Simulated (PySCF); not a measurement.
Predicted microwave data (PBE0-D3(BJ)/def2-SVP geometry optimisation, gas phase in PySCF 2.14.0) for one isomer of C3H6N2:

```
Rotational constants : A = 12302, B = 4020, C = 3708 MHz
Dipole components    : |μa| = 3.45 D, |μb| = 1.49 D, |μc| = 0.99 D
Inertial defect      : -30.51 u·Å²
κ                    : -0.93
```

Problem. Which candidate fits, each taken in the one conformer that was computed?
A. `CN(C)C#N`
B. `[H]/[N:1]=[CH:2]\[C@@H:3]1[CH2:4][NH:5]1` with N1–C2–C3–C4 67°
C. `[NH2:1][CH2:2][C@H:3]1[CH:4]=[N:5]1` with H–N1–C2–C3 55° and -61°, N1–C2–C3–C4 -135°

Solution. B. It is [H]/N=C\[C@@H]1CN1, a near-prolate asymmetric top, point group C1. The candidates at the same level (rigid rotor, commonest isotopes):

| SMILES | A (MHz) | B (MHz) | C (MHz) | μa (D) | μb (D) | μc (D) | Δ (u·Å²) | point group | rotor |
| --- | --- | --- | --- | --- | --- | --- | --- | --- | --- |
| NC[C@H]1C=N1 | 15337 | 3387 | 3090 | 1.11 | 1.52 | 0.90 | -18.65 | C1 | near-prolate asymmetric top |
| CN(C)C#N | 8978 | 4217 | 2997 | 4.77 | 0.00 | 0.12 | -7.49 | Cs | asymmetric top |
| [H]/N=C\[C@@H]1CN1 | 12302 | 4020 | 3708 | 3.45 | 1.49 | 0.99 | -30.51 | C1 | near-prolate asymmetric top |

`CN(C)C#N` has A 27 % too low; `NC[C@H]1C=N1` has A 25 % too high. No structure here is proved a minimum.

Run times: 3 timed runs behind this (PBE0-D3(BJ)/def2-SVP geometry optimisation; inputs of 11 atoms) needed 11 to 31 s of wall time each, on one thread of Arm Neoverse V2 (where recorded). Some hosts were shared with other jobs, which can slow a run.
